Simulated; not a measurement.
Species: C4H6, charge 0, singlet. C4H6 (cyclobutene, SMILES C1=CCC1).
B3LYP-D3(BJ)/def2-TZVP minimum from the program:
```xyz
10

C     -0.0017    -0.6657     0.8139
C     -0.0072     0.6693     0.8108
C      0.0071    -0.7863    -0.6967
C      0.0006     0.7832    -0.7003
H     -0.0030    -1.4081     1.6015
H     -0.0146     1.4154     1.5951
H     -0.8760    -1.2487    -1.1428
H      0.8987    -1.2414    -1.1331
H      0.8885     1.2436    -1.1388
H     -0.8862     1.2362    -1.1485
```
Charge 0, spin multiplicity 1.

Total energies in hartree. Open shells are spin-unrestricted; no spin-orbit coupling. Cores are frozen in correlated methods. No relativity. Where a partner has so few electrons that a lower coupled-cluster level is exact, that level stands in.

| species | HF/cc-pVTZ | CCSD(T)/cc-pVTZ | HF/cc-pVQZ | CCSD(T)/cc-pVQZ | CCSD(T)/cc-pVDZ | CCSDT(Q)/cc-pVDZ |
|---|---|---|---|---|---|---|
| 1: C4H6 (SMILES C1CCC=1) | -154.95335 | -155.67740 | -154.96310 | -155.72261 | -155.51883 | -155.52099 |
| 2: C (triplet) | -37.69157 | -37.78076 | -37.69331 | -37.78654 | -37.76038 | -37.76071 |
| 3: H (doublet) | -0.49981 | -0.49981 | -0.49995 | -0.49995 | -0.49928 | -0.49928 |

Task: Work out the enthalpy of formation at 298 K (by atomisation, with harmonic B3LYP-D3(BJ) thermal terms and the atoms' measured values of the G2/97 table; no spin-orbit terms) in kJ/mol: take Hartree-Fock from cc-pVQZ, extrapolate the CCSD(T) correlation energy as X^-3 (X = 3, 4), and add CCSDT(Q) - CCSD(T) in cc-pVDZ. The further terms named in the bracket sum to +1.65696 hartree. 1 hartree = 2625.5 kJ/mol.

Result: 
Species 1: correlation (64·(-0.75951) - 27·(-0.72405))/37 = -0.78539; step -0.00216; E1 = -154.96310 + (-0.78539) + (-0.00216) = -155.75065
Species 2: correlation (64·(-0.09323) - 27·(-0.08919))/37 = -0.09618; step -0.00033; E2 = -37.69331 + (-0.09618) + (-0.00033) = -37.78982
Species 3: correlation (64·(0.00000) - 27·(0.00000))/37 = 0.00000; step +0.00000; E3 = -0.49995 + (0.00000) + (+0.00000) = -0.49995
+1·E1 -4·E2 -6·E3 +1.65696 = 0.06529 hartree = 171.4 kJ/mol. Measured: 37.5 kcal/mol, 156.9 kJ/mol (Active Thermochemical Tables 1.112 (ions: stationary electron), as tabulated in the package chemicals); atomic spin-orbit terms, which the calculations lack, would raise the computed values. The composite differs from it by +14.5 kJ/mol; core, relativistic and spin-orbit terms are not in it. The largest of these, core-valence correlation, strengthens the binding and would lower the computed value. The tabulated value was not checked at its source.
